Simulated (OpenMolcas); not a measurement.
# C6H12 (4-methyl-1-pentene): a chain of runs

Aim: a single-point energy (HF/ANO-R0), then a single-point energy (CASSCF(6,6)/ANO-R1), then a single-point energy (CASPT2(6,6)/ANO-R1) of C6H12 (4-methyl-1-pentene). 

The results are computed with OpenMolcas 26.06.

### 1 Starting point

C6H12 has 18 atoms, charge 0, and is taken as a singlet. SMILES: `C=CCC(C)C`. Geometry: relaxed at GFN2-xTB. This is one conformer, not always the lowest.

Some bond lengths: C1–C2 1.320 Å, C2–C3 1.495 Å, C3–C4 1.539 Å, C4–C5 1.527 Å, C4–C6 1.526 Å, C1–H7 1.078 Å, C1–H8 1.077 Å, C2–H9 1.081 Å, C3–H10 1.094 Å, C3–H11 1.092 Å, C4–H12 1.097 Å, C5–H13 1.087 Å, C5–H14 1.088 Å, C5–H15 1.088 Å, C6–H16 1.088 Å, C6–H17 1.088 Å. Some angles: C1–C2–C3 124.3°, C2–C3–C4 113.4°, C3–C4–C5 111.9°, C3–C4–C6 110.6°, C5–C4–C6 110.6°, C1–C2–H9 120.0°, C3–C2–H9 115.7°, C2–C1–H7 121.7°, C2–C1–H8 122.2°, C2–C3–H10 108.8°.

### 2 The energy at HF/ANO-R0 (sfX2C) (run 1)

File step1.inp:

```
>>> EXPORT MOLCAS_PRINT=2

&GATEWAY
  Coord
  18
  bohr
  C     -1.19455258     0.14968521     4.66174648
  C      0.54108528     0.01611936     2.87572852
  C      0.54063175    -1.89403470     0.79389284
  C      0.20380696    -0.72512571    -1.84849230
  C      2.40352376     1.00588232    -2.55010982
  C     -2.30026913     0.69575936    -2.01928575
  H     -2.76393233    -1.14781965     4.72843491
  H     -1.12563426     1.55040690     6.13675331
  H      2.10031720     1.33726469     2.86576967
  H      2.33471883    -2.92100636     0.83110155
  H     -0.97982300    -3.25257771     1.11629902
  H      0.16187394    -2.28991343    -3.20758333
  H      2.41599595     2.68643466    -1.36912547
  H      4.20002970     0.03097261    -2.32613948
  H      2.23526255     1.60553021    -4.50956683
  H     -2.32921973     2.25412201    -0.67929985
  H     -3.87412753    -0.55457793    -1.58884393
  H     -2.56968738     1.45289703    -3.91131734
  Basis
  ANO-R0
  Group
  NoSym

&SEWARD

&SCF
  PrOrbitals
  0
```

Command:

```sh
export MOLCAS_MEM=1860
pymolcas step1.inp > step1.log
```

Log:

```text
--- Start Module: gateway ---
[...]
--- Stop Module: gateway /rc=_RC_ALL_IS_WELL_ ---
--- Start Module: seward ---
[...]
      Basis functions           42
--- Stop Module: seward /rc=_RC_ALL_IS_WELL_ ---
[...]
--- Start Module: scf ---
[...]
       Convergence after  11 Iterations
[...]
::    Total SCF energy                               -233.2217675723
[...]
      Total spin, S                                     0.0000000000
[...]
      Total electronic charge=   48.000000
      Total            charge=   -0.000000
[...]
      Dipole Moment (debye):
      Origin of the operator (angstrom)=    0.0134   -0.0520    0.1324
                   X=  2.5045E-01               Y= -8.7610E-02               Z= -1.9236E-01           Total=  3.2772E-01
      Quadrupole Moment (debye*angstrom):
[...]
--- Stop Module: scf /rc=_RC_ALL_IS_WELL_ ---
[...]
```

Wall time 5.7 s (1 thread of Arm Neoverse V1, shared host); peak memory 0.39 GiB.

### 3 The energy at CASSCF(6,6)/ANO-R1 (sfX2C, RICD fitting) (run 2)

File step2.inp:

```
* C6H12 CASSCF

&gateway
 coord
 18
 bohr
 C     -1.19455258     0.14968521     4.66174648
 C      0.54108528     0.01611936     2.87572852
 C      0.54063175    -1.89403470     0.79389284
 C      0.20380696    -0.72512571    -1.84849230
 C      2.40352376     1.00588232    -2.55010982
 C     -2.30026913     0.69575936    -2.01928575
 H     -2.76393233    -1.14781965     4.72843491
 H     -1.12563426     1.55040690     6.13675331
 H      2.10031720     1.33726469     2.86576967
 H      2.33471883    -2.92100636     0.83110155
 H     -0.97982300    -3.25257771     1.11629902
 H      0.16187394    -2.28991343    -3.20758333
 H      2.41599595     2.68643466    -1.36912547
 H      4.20002970     0.03097261    -2.32613948
 H      2.23526255     1.60553021    -4.50956683
 H     -2.32921973     2.25412201    -0.67929985
 H     -3.87412753    -0.55457793    -1.58884393
 H     -2.56968738     1.45289703    -3.91131734
 basis=ANO-R0
 group=NoSym

&seward

&rasscf
 fileorb=$CurrDir/step1.ScfOrb
 spin=1
 nactel=6 0 0
 inactive=21
 ras2=6
 orblisting=Nothing
>>> COPY $Project.RunFile RUNFIL1
>>> COPY $Project.RasOrb INPORB

&gateway
 coord
 18
 bohr
 C     -1.19455258     0.14968521     4.66174648
 C      0.54108528     0.01611936     2.87572852
 C      0.54063175    -1.89403470     0.79389284
 C      0.20380696    -0.72512571    -1.84849230
 C      2.40352376     1.00588232    -2.55010982
 C     -2.30026913     0.69575936    -2.01928575
 H     -2.76393233    -1.14781965     4.72843491
 H     -1.12563426     1.55040690     6.13675331
 H      2.10031720     1.33726469     2.86576967
 H      2.33471883    -2.92100636     0.83110155
 H     -0.97982300    -3.25257771     1.11629902
 H      0.16187394    -2.28991343    -3.20758333
 H      2.41599595     2.68643466    -1.36912547
 H      4.20002970     0.03097261    -2.32613948
 H      2.23526255     1.60553021    -4.50956683
 H     -2.32921973     2.25412201    -0.67929985
 H     -3.87412753    -0.55457793    -1.58884393
 H     -2.56968738     1.45289703    -3.91131734
 basis=ANO-R1
 group=NoSym
 ricd

&seward
>>> COPY $Project.RunFile RUNFIL2

&expbas

&rasscf
 fileorb=$Project.ExpOrb
 spin=1
 nactel=6 0 0
 inactive=21
 ras2=6
 orblisting=Nothing
 orbappear=Compact
```

Command:

```sh
export MOLCAS_MEM=1860
pymolcas step2.inp > step2.log
```

Log:

```text
--- Start Module: gateway ---
[...]
      Basis functions           42
[...]
      Number of active orbitals                  6
[...]
      Spin quantum number                      0.0
[...]
      Active orbitals                            6
[...]
      Number of CSFs                           175
[...]
      Number of root(s) required                 1
[...]
      Convergence after 19 iterations
[...]
      printout of CI-coefficients larger than  0.05 for root  1
      energy=    -233.283387
      conf/sym  111111     Coeff  Weight
             1  222000  -0.96539 0.93198
            11  220200   0.21715 0.04715
            34  202002   0.05503 0.00303
            37  ud2020  -0.05327 0.00284
            43  022020   0.06500 0.00422
      Natural orbitals and occupation numbers for root  1
      sym 1:   1.980626   1.981448   1.899792   0.100678   0.019196   0.018260
      ************************************************************************************************************************
      *                                                    Final results                                                     *
[...]
::    RASSCF root number  1 Total energy:   -233.28338709
[...]
      Basis functions          144
[...]
--- Start Module: expbas ---
[...]
      Convergence after 16 iterations
[...]
      Natural orbitals and occupation numbers for root  1
      sym 1:   1.982001   1.981560   1.921355   0.078987   0.018157   0.017939
      ************************************************************************************************************************
      *                                                    Final results                                                     *
[...]
::    RASSCF root number  1 Total energy:   -234.39295880
[...]
      Total electronic charge=   48.000000
      Total            charge=   -0.000000
[...]
```

Run time: 30 s. Hardware: 1 thread of Arm Neoverse V1, shared host; peak memory 0.39 GiB.

### 4 A single-point energy at CASPT2(6,6)/ANO-R1 (sfX2C, RICD fitting, ipea shift 0.25 Eh, pt2 variant SS) (run 3)

File step3.inp:

```
&GATEWAY
  Coord
  18
  bohr
  C     -1.19455258     0.14968521     4.66174648
  C      0.54108528     0.01611936     2.87572852
  C      0.54063175    -1.89403470     0.79389284
  C      0.20380696    -0.72512571    -1.84849230
  C      2.40352376     1.00588232    -2.55010982
  C     -2.30026913     0.69575936    -2.01928575
  H     -2.76393233    -1.14781965     4.72843491
  H     -1.12563426     1.55040690     6.13675331
  H      2.10031720     1.33726469     2.86576967
  H      2.33471883    -2.92100636     0.83110155
  H     -0.97982300    -3.25257771     1.11629902
  H      0.16187394    -2.28991343    -3.20758333
  H      2.41599595     2.68643466    -1.36912547
  H      4.20002970     0.03097261    -2.32613948
  H      2.23526255     1.60553021    -4.50956683
  H     -2.32921973     2.25412201    -0.67929985
  H     -3.87412753    -0.55457793    -1.58884393
  H     -2.56968738     1.45289703    -3.91131734
  Basis = ANO-R1
  Group = NoSym
  RICD

&SEWARD

&RASSCF
  FileOrb = $CurrDir/step2.RasOrb
  Spin = 1
  Nactel = 6 0 0
  Inactive = 21
  Ras2 = 6
  OrbListing = Nothing
  OrbAppear = Compact

&CASPT2
  Imaginary = 0.2
```

Command:

```sh
export MOLCAS_MEM=1860
pymolcas step3.inp > step3.log
```

Log:

```text
--- Start Module: gateway ---
[...]
--- Stop Module: gateway /rc=_RC_ALL_IS_WELL_ ---
[...]
      Basis functions          144
[...]
      Number of active orbitals                  6
[...]
      Spin quantum number                      0.0
[...]
      Active orbitals                            6
[...]
      Number of CSFs                           175
[...]
      Number of root(s) required                 1
[...]
      Convergence after  4 iterations
[...]
      printout of CI-coefficients larger than  0.05 for root  1
      energy=    -234.392959
      conf/sym  111111     Coeff  Weight
             1  222000  -0.97121 0.94325
            11  220200   0.19386 0.03758
            31  202020   0.06405 0.00410
            33  2020ud  -0.05289 0.00280
            45  0220ud   0.05634 0.00317
            46  022002   0.06746 0.00455
      Natural orbitals and occupation numbers for root  1
      sym 1:   1.982001   1.981560   1.921355   0.078986   0.018158   0.017939
      ************************************************************************************************************************
      *                                                    Final results                                                     *
[...]
::    RASSCF root number  1 Total energy:   -234.39295880
[...]
      Total electronic charge=   48.000000
      Total            charge=   -0.000000
[...]
      Dipole Moment (debye):
      Origin of the operator (angstrom)=    0.0134   -0.0520    0.1324
                   X=  8.0625E-02               Y= -9.8459E-02               Z= -2.0650E-01           Total=  2.4256E-01
      Quadrupole Moment (debye*angstrom):
[...]
      E2 (Variational):          -0.8175688038
      Total energy:            -235.2105276061
[...]
      Reference weight:           0.78362
[...]
::    CASPT2 Root  1     Total energy:   -235.21052761
[...]
```

Run time: 23 s. Hardware: 1 thread of Arm Neoverse V1, shared host; peak memory 0.17 GiB.

### 5 What came out

| quantity | value |
| --- | --- |
| run 1, HF/ANO-R0: total energy | -233.22177 Eh |
| run 1, HF/ANO-R0: dipole moment | 0.33 D |
| run 1, HF/ANO-R0: HOMO energy | -11.75 eV |
| run 1, HF/ANO-R0: LUMO energy | 3.93 eV |
| run 1, HF/ANO-R0: HOMO–LUMO gap | 15.68 eV |
| run 2, CASSCF(6,6)/ANO-R1: total energy | -234.39296 Eh |
| run 2, CASSCF(6,6)/ANO-R1: dipole moment (CASSCF density) | 0.24 D |
| run 3, CASPT2(6,6)/ANO-R1: total energy | -235.21053 Eh |
| run 3, CASPT2(6,6)/ANO-R1: dipole moment (CASSCF density) | 0.24 D |

What this shows: Mulliken charges (run 1, HF/ANO-R0) run from -0.80 on C6 to +0.29 on H8. Mulliken charges (run 2, CASSCF(6,6)/ANO-R1) run from -0.08 on C1 to +0.10 on C2; they depend strongly on the basis.
